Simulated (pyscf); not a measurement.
**Hydrogen abstraction: H₃C–Si:–Cl [singlet] + H atom (H•) → [H₂C=Si–Cl]• + hydrogen (H₂)**

Gas phase, doublet surface, charge 0. Bonds broken: C1–H4. Bonds formed: H4–H7. Single points on ωB97X-D3(BJ)/def2-SVP structures (PySCF, gas phase).

Transition state (Å):

```xyz
7

C      0.5849     0.0276     0.2787
Si     0.0751     0.7051    -1.3968
Cl    -0.4814     2.6281    -0.7696
H     -0.5175    -0.0484     0.9618
H      0.9657    -1.0053     0.2976
H      1.1785     0.6924     0.9262
H     -1.2397    -0.1458     1.6283
```

One imaginary mode, 1484i cm⁻¹; descent along it reached the two sides named.

```
bond   change  reactant side (Å)  saddle  product side
-----  ------  -----------------  ------  ------------
C1–H4  breaks              1.105   1.299           3.5
H4–H7   forms                3.6   0.988         0.761
```

Electronic energies relative to the separated reactants (kcal/mol):

```tsv
level	barrier	reaction energy	reverse barrier
ωB97X-D3(BJ)/def2-TZVP	8.6	-5.1	13.7
PBE/def2-TZVP	1.8	-4.9	6.7
r²SCAN/def2-TZVP	0.5	-9.0	9.5
B3LYP-D3(BJ)/def2-TZVP	2.3	-9.0	11.2
PBE0-D3(BJ)/def2-TZVP	4.9	-4.3	9.2
M06-2X/def2-TZVP	9.2	-6.3	15.6
ωB97M-D3(BJ)/def2-TZVP	8.3	-5.4	13.7
HF/def2-TZVP	17.8	-7.0	24.8
```

With ωB97M-D3(BJ)/def2-TZVP energies and thermal terms (ideal gas, 1 atm, RRHO with modes under 100 cm⁻¹ raised to 100, one conformer, R ln 2 for chiral ones without a mode under 150 cm⁻¹), in kcal/mol:

```csv
T (K),ΔH‡,ΔG‡,ΔH,ΔG
298,5.8,12.9,-6.6,-8.0
600,5.5,20.2,-6.3,-9.6
900,5.4,27.6,-6.5,-11.2
1200,5.4,35.0,-6.9,-12.7
```

The same reactants have a more exothermic exit, to H₃C–SiH•–Cl (no saddle found, reaction energy -59.2 kcal/mol at ωB97M-D3(BJ), against -5.4 kcal/mol here). One saddle was located; it need not be the lowest between these sides. The angle at the transferred H is 169°.
